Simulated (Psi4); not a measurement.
A dimer, H3N ··· CH4 (SMILES N and C), singlet; the first 4 atoms form monomer A.

```
9

N     -0.0011     0.0002     0.2791
H     -0.5284    -0.7807    -0.0944
H     -0.4113     0.8481    -0.0952
H      0.9407    -0.0677    -0.0894
C      0.1890    -0.0295     4.6988
H      0.8992     0.7269     5.0300
H      0.5251    -1.0118     5.0277
H     -0.7907     0.1808     5.1256
H      0.1225    -0.0137     3.6118
```

**Question.** What interaction energy does Psi4 1.11 with SAPT0/jun-cc-pVDZ, frozen core give, and which attractive term is the largest?

**Answer.** Total -0.39 kcal/mol: electrostatics -0.31, exchange 0.24, induction -0.12, dispersion -0.19. The most attractive term is electrostatics.
